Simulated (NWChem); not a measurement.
# HF/6-31G(d) (spherical functions) run of C3H4F2 (SMILES C/C(F)=C\F)

What is the vertical ionisation energy of C3H4F2 at HF/6-31G* (spherical functions)? 

The calculation is run with NWChem 7.3.0.

1 further run of the same task is left out (set aside as unsound or not needed). Runs told in other sessions of the task aren't counted.

## 1. Starting point

C3H4F2: 9 atoms, total charge 0, spin state singlet. SMILES: `C/C(F)=C\F`. The shape is that of a PBE0-D4/def2-TZVP optimisation.

Bond lengths: C1–C2 1.476 Å, C2–F3 1.346 Å, C2–C4 1.323 Å, C4–F5 1.339 Å, C1–H6 1.089 Å, C1–H7 1.093 Å, C1–H8 1.093 Å, C4–H9 1.082 Å. Some angles: C1–C2–F3 114.4°, C1–C2–C4 128.4°, F3–C2–C4 117.1°, C2–C4–F5 120.9°, C2–C1–H6 110.3°, C2–C1–H7 110.4°, C2–C1–H8 110.3°, C2–C4–H9 124.5°, F5–C4–H9 114.6°, H6–C1–H7 109.0°.

## 2. Energy and forces at HF/6-31G(d) (spherical functions)

The input, run.nw:

```
start run
memory total 2200 mb
geometry units au noautosym nocenter noautoz
 C   -0.15798110  -1.71133598  -1.33622534
 C    0.87607703   0.36622892   0.20957063
 F    3.40887696   0.57939003   0.12698960
 C   -0.36055974   2.00651120   1.63404618
 F   -2.88353309   1.92411914   1.81942831
 H   -2.20890087  -1.76519317  -1.17786629
 H    0.61283818  -3.52377230  -0.71204880
 H    0.35715824  -1.45527809  -3.32081572
 H    0.52326516   3.49202491   2.72479610
end
basis spherical bse
 C library 6-31G*
 F library 6-31G*
 H library 6-31G*
end
scf
 thresh 1e-08
 maxiter 80
end
task scf gradient
```

Run with:

```sh
$ nwchem run.nw > run.out
```

The log of the run:

```text
[...]
  functions       =    78
[...]
  wavefunction    = RHF
[...]
         Total SCF energy =   -314.764852998849
      One-electron energy =   -777.834000875450
      Two-electron energy =    290.093968960009
 Nuclear repulsion energy =    172.975178916593
        Time for solution =     23.2s
[...]
                         RHF ENERGY GRADIENTS
    atom               coordinates                        gradient
                 x          y          z           x          y          z
   1 C      -0.157981  -1.711336  -1.336225    0.004659   0.009276   0.006976
   2 C       0.876077   0.366229   0.209571    0.000351  -0.018119  -0.014409
   3 F       3.408877   0.579390   0.126990    0.008433   0.000867  -0.000156
   4 C      -0.360560   2.006511   1.634046   -0.008470   0.005156   0.004942
   5 F      -2.883533   1.924119   1.819428   -0.007033  -0.000060   0.000652
   6 H      -2.208901  -1.765193  -1.177866   -0.005868   0.000230   0.000753
   7 H       0.612838  -3.523772  -0.712049    0.001979  -0.004846   0.001827
   8 H       0.357158  -1.455278  -3.320816    0.001301   0.000836  -0.005403
   9 H       0.523265   3.492025   2.724796    0.004648   0.006659   0.004817
[...]
```

Wall time 29 s (1 thread of Intel Xeon Platinum 8259CL at 2.50GHz (Skylake/Cascade Lake), shared host); peak memory 0.1 GiB.

## 3. The doublet cation: a single-point energy at UHF/6-31G(d) (spherical functions)

The input, c3h4f2.nw:

```
start c3h4f2
title "C3H4F2"
memory 2200 mb
charge 1

geometry units angstrom noautosym nocenter noautoz
  C    -0.083600   -0.905600   -0.707100
  C     0.463600    0.193800    0.110900
  F     1.803900    0.306600    0.067200
  C    -0.190800    1.061800    0.864700
  F    -1.525900    1.018200    0.962800
  H    -1.168900   -0.934100   -0.623300
  H     0.324300   -1.864700   -0.376800
  H     0.189000   -0.770100   -1.757300
  H     0.276900    1.847900    1.441900
end

basis spherical bse
  * library 6-31G*
end

scf
  doublet
  uhf
  thresh 1e-08
  maxiter 80
end

task scf energy
```

Run with:

```sh
$ nwchem c3h4f2.nw > c3h4f2.out
```

The log of the run:

```text
[...]
  functions       =    78
[...]
  wavefunction    = UHF
[...]
         Total SCF energy =   -314.447675700306
      One electron energy =   -766.741128160218
      Two electron energy =    279.318261087724
 Nuclear repulsion energy =    172.975191372188
                       Sz =      0.5000
                 Sz(Sz+1) =      0.7500
                      S^2 =      0.7552
[...]
```

Wall time 37 s (1 thread of Intel Xeon Platinum 8259CL at 2.50GHz (Skylake/Cascade Lake), shared host); peak memory 0.099 GiB.

## 4. Results

Level: HF/6-31G* (spherical functions).

| quantity | value |
| --- | --- |
| singlet C3H4F2: total energy | -314.76485 Eh |
| singlet C3H4F2: dipole moment | 0.61 D |
| singlet C3H4F2: HOMO energy | -9.87 eV |
| singlet C3H4F2: LUMO energy | 5.15 eV |
| singlet C3H4F2: HOMO–LUMO gap | 15.02 eV |
| singlet C3H4F2: largest force on an atom | 1.191 eV/Å |
| doublet cation: total energy | -314.44768 Eh |
| doublet cation: HOMO energy (highest over α and β) | -19.15 eV |
| doublet cation: LUMO energy (lowest over α and β) | -7.42 eV |
| doublet cation: ⟨S²⟩ | 0.755 |
| vertical ionisation energy (to the doublet cation) | 8.631 eV |

What this shows: The vertical ionisation energy comes to 8.63 eV (833 kJ/mol). The largest force (singlet C3H4F2) is 1.19 eV/Å: the shape isn't a stationary point for this species at this level. −ε(HOMO) before ionisation, 9.87 eV, is 1.24 eV above this ionisation energy. Mulliken charges (singlet C3H4F2) run from -0.57 on C1 to +0.45 on C2.
